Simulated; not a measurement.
Input (PBE0/6-31G*):

Input:
```yaml
crystal:
  periodic: [false, false, false]
  atoms:
    - {symbol: Si, position_ang: [0.01241810, 0.02066246, 1.21192572]}
    - {symbol: Si, position_ang: [-0.00991521, 0.04867099, -1.12060913]}
    - {symbol: H, position_ang: [-1.20864940, -0.56547163, 1.82210639]}
    - {symbol: H, position_ang: [1.21762135, -0.61946299, 1.79894031]}
    - {symbol: H, position_ang: [-0.03689409, -1.31618260, -1.70716646]}
    - {symbol: H, position_ang: [-1.21053620, 0.78404316, -1.58393597]}
    - {symbol: H, position_ang: [1.20341781, 0.74640588, -1.60837640]}
basis:
  gaussian:
    orbitals: 6-31G*
hamiltonian:
  xc: {name: PBE0}
magnetization: {spin_polarized: true, initial_magnetization: 1}
```

End of the output:

```
integrals: 0.01 GiB planned
490 factors; integrals over basis functions are off by at most 1.0e-3 eV
mean field: 0.17 GiB planned
mean field evaluation 1: about -15826.8726 eV, gradient 5.4e0 eV
mean field evaluation 2: about -15827.1216 eV, gradient 2.4e0 eV
mean field evaluation 4: about -15827.1654 eV, gradient 7.4e-1 eV
mean field evaluation 8: about -15827.2927 eV, gradient 1.8e-2 eV
mean field evaluation 16: about -15827.2927 eV, gradient 7.9e-5 eV
mean field -15827.29269418 eV, -581.6422783866 hartree, gradient 7.9e-5 eV, S^2 0.753333; 0 other end points of the search recorded, 0 dependent functions left out
reference -15827.29272210 eV, -581.6422794129 hartree; 17, 16 occupied and 31, 32 virtual orbitals, 490 factors
Total energy: -15827.29272210 eV, -581.6422794129 hartree
```
